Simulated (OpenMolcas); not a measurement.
# NClO (nitrosyl chloride): CCSD(T)/6-31G(d) (spherical functions)

What is the energy change on altering one bond length of NClO (nitrosyl chloride) at CCSD(T)/6-31G* (spherical functions)? 

The calculation is run with OpenMolcas 26.06.

2 further runs of the same task are left out: 1 for a known fault of the program, 1 that didn't finish.

### Step 1. The system as given

NClO: 3 atoms, total charge 0, spin state singlet. SMILES: `O=NCl`. Geometry: relaxed at PBE0-D4/def2-TZVP.

Bond lengths: O1–N2 1.127 Å, N2–Cl3 1.944 Å. Angles: O1–N2–Cl3 113.9°.

### Step 2. A single-point energy at CCSD(T)/6-31G(d) (spherical functions)

job.input reads:

```
&GATEWAY
  BasLib=$CurrDir
  Coord
  3
  angstrom
  O        1.000080      -0.338330       0.513880
  N        0.052050      -0.599550      -0.035840
  Cl      -1.052130       0.937900      -0.478040
  Basis=6-31Gs
  Group=NoSym

&SEWARD

&SCF
  PrOrbitals=1 1

&RASSCF
  FileOrb=$Project.ScfOrb
  Spin=1
  Nactel=0 0 0
  Inactive=16
  Ras2=0
  OutOrbitals=Canonical
  OrbListing=Nothing

&MOTRA
  JobIph
  Frozen=7

&CCSDT
  CCT
  Triples=2
  Iterations=50
  Extrapolation=5 4
```

The basis set 6-31G* is read from a file made from the Basis Set Exchange's data (not shown).

Started as:

```bash
export MOLCAS_MEM=1860
pymolcas job.input > job.log
```

Standard output:

```text
--- Start Module: gateway ---
[...]
--- Stop Module: gateway /rc=_RC_ALL_IS_WELL_ ---
[...]
      Basis functions           46
[...]
       Convergence after  12 Iterations
[...]
::    Total SCF energy                               -588.6760053402
[...]
      Total spin, S                                     0.0000000000
[...]
      Number of active orbitals                  0
[...]
      Spin quantum number                      0.0
[...]
      Active orbitals                            0
[...]
      Number of CSFs                             1
[...]
      Number of root(s) required                 1
[...]
      Convergence after  4 iterations
[...]
      Natural orbitals and occupation numbers for root  1
      ************************************************************************************************************************
      *                                                    Final results                                                     *
      ************************************************************************************************************************
[...]
::    RASSCF root number  1 Total energy:   -588.67600534
[...]
      Total electronic charge=   32.000000
      Total            charge=   -0.000000
[...]
      Dipole Moment (debye):
      Origin of the operator (angstrom)=   -0.3089    0.2923   -0.1385
                   X=  1.2933E+00               Y= -1.4373E+00               Z=  5.5705E-01           Total=  2.0121E+00
      Quadrupole Moment (debye*angstrom):
[...]
--- Start Module: motra ---
[...]
      *** WARNING: Default frozen orbitals is overwritten by user input.
      *** Default values:   7
[...]
--- Stop Module: motra /rc=_RC_ALL_IS_WELL_ ---
--- Start Module: ccsdt ---
[...]
      Convergence after                    14  Iterations
      Total energy (diff) :    -589.16572559      -0.00000007
[...]
 METHOD                       : CCSD+T(CCSD)+<T3(1)WT1> = CCSD(T)
[...]
       CCSD     =      -589.1657255918376
[...]
--- Stop Module: ccsdt /rc=_RC_ALL_IS_WELL_ ---
[...]
```

It took 4.8 s on 1 thread of Arm Neoverse V1, shared host; peak memory 0.38 GiB.

### Step 3. The distorted shape

job.input reads:

```
&GATEWAY
BasLib
$CurrDir
Coord
3
angstrom
O        0.889688      -0.184621       0.469670
N       -0.058342      -0.445841      -0.080050
Cl      -1.052130       0.937900      -0.478040
Basis
6-31Gs
Group
NoSym
&SEWARD
&SCF
PrOrbitals
1 1
&RASSCF
FileOrb
$Project.ScfOrb
Spin
1
Nactel
0 0 0
Inactive
16
Ras2
0
OutOrbitals
Canonical
OrbListing
Nothing
&MOTRA
JobIph
Frozen
7
&CCSDT
CCT
Triples
2
Iterations
50
Extrapolation
5 4
```

The basis set 6-31G* is read from a file made from the Basis Set Exchange's data (not shown).

Started as:

```bash
export MOLCAS_MEM=1860
pymolcas job.input > job.log
```

Standard output:

```text
--- Start Module: gateway ---
[...]
--- Stop Module: gateway /rc=_RC_ALL_IS_WELL_ ---
[...]
      Basis functions           46
[...]
       Convergence after  13 Iterations
[...]
::    Total SCF energy                               -588.6728914582
[...]
      Total spin, S                                     0.0000000000
[...]
      Number of active orbitals                  0
[...]
      Spin quantum number                      0.0
[...]
      Active orbitals                            0
[...]
      Number of CSFs                             1
[...]
      Number of root(s) required                 1
[...]
      Convergence after  4 iterations
[...]
      Natural orbitals and occupation numbers for root  1
      ************************************************************************************************************************
      *                                                    Final results                                                     *
      ************************************************************************************************************************
[...]
::    RASSCF root number  1 Total energy:   -588.67289146
[...]
      Total electronic charge=   32.000000
      Total            charge=   -0.000000
[...]
      Dipole Moment (debye):
      Origin of the operator (angstrom)=   -0.3598    0.3633   -0.1589
                   X=  2.1854E-01               Y= -3.4223E-01               Z=  8.3439E-02           Total=  4.1454E-01
      Quadrupole Moment (debye*angstrom):
[...]
--- Start Module: motra ---
[...]
      *** WARNING: Default frozen orbitals is overwritten by user input.
      *** Default values:   7
[...]
--- Stop Module: motra /rc=_RC_ALL_IS_WELL_ ---
--- Start Module: ccsdt ---
[...]
      Convergence after                    17  Iterations
      Total energy (diff) :    -589.15508759      -0.00000003
[...]
 METHOD                       : CCSD+T(CCSD)+<T3(1)WT1> = CCSD(T)
[...]
       CCSD     =      -589.1550875863879
[...]
--- Stop Module: ccsdt /rc=_RC_ALL_IS_WELL_ ---
[...]
```

Wall time 5.1 s (1 thread of Arm Neoverse V1, shared host); peak memory 0.38 GiB.

### Step 4. Results

At CCSD(T)/6-31G* (spherical functions), 7 core orbitals frozen:

| quantity | value |
| --- | --- |
| first shape: total energy | -589.18686 Eh |
| first shape: dipole moment (mean-field density) | 2.01 D |
| first shape: HOMO energy (Hartree–Fock orbitals) | -11.68 eV |
| first shape: LUMO energy (Hartree–Fock orbitals) | 1.27 eV |
| first shape: HOMO–LUMO gap (Hartree–Fock orbitals) | 12.94 eV |
| first shape: correlation energy (7 core orbitals frozen) | -510.9 mEh |
| first shape: (T) correction | -21.13 mEh |
| distorted shape: total energy | -589.17355 Eh |
| distorted shape: dipole moment (mean-field density) | 0.41 D |
| distorted shape: HOMO energy (Hartree–Fock orbitals) | -11.87 eV |
| distorted shape: LUMO energy (Hartree–Fock orbitals) | 1.99 eV |
| distorted shape: HOMO–LUMO gap (Hartree–Fock orbitals) | 13.86 eV |
| distorted shape: correlation energy (7 core orbitals frozen) | -500.7 mEh |
| distorted shape: (T) correction | -18.47 mEh |
| energy change with the N2–Cl3 bond shortened from 1.944 to 1.749 Å | 0.362 eV |

What this shows: With the N2–Cl3 bond shortened from 1.944 to 1.749 Å the energy rises by 0.36 eV (34.9 kJ/mol). The first shape isn't relaxed at this level, so the change isn't measured from a minimum. The triples (first shape) make up 4.1 % of the correlation energy. Mulliken charges (distorted shape) of the mean-field density run from -0.19 on O1 to +0.15 on N2. The triples (distorted shape) make up 3.7 % of the correlation energy.
